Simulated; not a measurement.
**Molecular dynamics of AlBH4S**

The input (input.yaml):

```yaml
crystal:
  periodic: [false, false, false]
  atoms:
    - { symbol: B, position_ang: [-0.779914, -0.13207, -0.156067] }
    - { symbol: S, position_ang: [0.523123, 0.976726, -0.932261] }
    - { symbol: Al, position_ang: [1.558651, -0.494745, 0.224355] }
    - { symbol: H, position_ang: [-1.208927, -0.851782, -0.9668] }
    - { symbol: H, position_ang: [-1.553329, 0.432958, 0.504494] }
    - { symbol: H, position_ang: [-0.112495, -0.931195, 0.595696] }
    - { symbol: H, position_ang: [1.572902, 1.000108, 0.730593] }
basis:
  gaussian: { orbitals: STO-3G }
hamiltonian:
  xc: cam_b3lyp
  dispersion: d4
md:
  timestep: 0.5
  n_steps: 200
  ensemble: nve
  temperature: 300.0
  initial_velocities: maxwell_boltzmann
  seed: 12622
```

Launched with:

```bash
$ dft run input.yaml --threads 1 --pin off --max-ram 2048MiB --backend cpu --events-out ev --progress --plain --runs-dir out
```

It starts at the highest image of a converged band. Of that band: Neighbouring images differ by up to 2.2 eV, so the band resolves the path poorly. A vibrational analysis at the climbing image gives one clearly imaginary mode, 1334i cm⁻¹: a first-order saddle point.

Output, in part (step lines, the closing report, with atoms numbered from 0):

```
md step     0: t =     0.00 fs  T =   300.0 K  F+E_penalty+E_count = -17962.13547108 eV  E_kin = 0.193890 eV  conserved = -17961.94158108 eV  (24 SCF iters)
[... lines left out ...]
Total energy: -17963.78377227 eV, -660.1568773408 hartree
Atom 0 at    -0.828069    -0.121620    -0.168253 Å, force     0.520591     1.682567     1.322143 eV/Å
Atom 1 at     0.553775     1.027620    -0.802476 Å, force    -0.949118     2.618385    -2.861527 eV/Å
Atom 2 at     1.567191    -0.559141     0.179781 Å, force     2.226327    -2.611382     1.768721 eV/Å
Atom 3 at    -1.697040    -0.384536    -0.851741 Å, force    -0.680724     0.277358    -0.588743 eV/Å
Atom 4 at    -0.947549     0.567443     0.801671 Å, force    -1.073226    -1.088389    -0.268915 eV/Å
Atom 5 at    -0.285723    -1.110171     0.146616 Å, force     0.294197    -0.938914     0.336189 eV/Å
Atom 6 at     0.941394     0.570278    -2.036629 Å, force    -0.338046     0.060375     0.292132 eV/Å
Dipole moment:     0.828982    -0.053923    -0.170878 e Å
```

The steps, from the saved trajectory:

```
time (fs)  T (K)  potential energy less start (eV)  conserved less start (meV/atom)
      0.0    300                             0.000                             0.00
      3.0    197                             0.067                             0.14
      6.0    176                             0.081                             0.08
      9.0    198                             0.067                             0.16
     12.0    613                            -0.201                             0.23
     15.0   1824                            -0.989                            -0.49
     18.0   2397                            -1.352                             0.46
     21.0   3120                            -1.826                            -0.50
     24.0   2120                            -1.174                             0.34
     27.0   3290                            -1.937                            -0.72
     30.0   2482                            -1.403                             1.05
     33.0   2469                            -1.405                            -0.53
     36.0   1144                            -0.543                             0.37
     39.0   1812                            -0.984                            -0.92
     42.0    883                            -0.371                             0.84
     45.0   1441                            -0.739                            -0.25
     48.0    874                            -0.369                             0.26
     51.0   1729                            -0.932                            -1.22
     54.0   1177                            -0.568                            -0.20
     57.0   1241                            -0.608                             0.02
     60.0   1133                            -0.536                             0.24
     63.0   2451                            -1.397                            -0.95
     66.0   2505                            -1.429                            -0.53
     69.0   1866                            -1.012                             0.08
     72.0   1631                            -0.859                             0.19
     75.0   2508                            -1.434                            -1.02
     78.0   2325                            -1.313                            -0.58
     81.0   1855                            -1.005                             0.04
     84.0   1391                            -0.704                             0.21
     87.0   2215                            -1.244                            -0.88
     90.0   1441                            -0.733                             0.75
     93.0   2246                            -1.261                            -0.42
     96.0   1496                            -0.771                             0.26
     99.0   2570                            -1.470                            -0.46
```

All steps were run. The conserved energy stayed within 1.4 meV per atom of its start (net change -0.94 meV per atom), so the integration is sound. The system heated up, since it started high on the potential surface and ran downhill. A run of 0.1 ps of so small a system gives no equilibrium averages. The orbitals stay closed-shell, which can raise the energy where a bond breaks towards radicals; this wasn't checked here. Limits of this set-up: minimal basis.

The step under study would form S2–H7 and break Al3–H7. These pairs go: S2–H7 1.97 → 1.37 Å, Al3–H7 1.58 → 2.57 Å. In the last frame they stand as after the step (other bonds may differ from the relaxed reactants and products). It ends as one piece, AlBH4S. Pairs count as bonded within 1.25 times the sum of covalent radii (0.12 Å more for H–H).

Last frame:

```xyz
7
Properties=species:S:1:pos:R:3
B -0.828 -0.122 -0.168
S 0.554 1.028 -0.802
Al 1.567 -0.559 0.180
H -1.697 -0.385 -0.852
H -0.948 0.567 0.802
H -0.286 -1.110 0.147
H 0.941 0.570 -2.037
```

The run took 100 s on 1 CPU thread of a shared host.
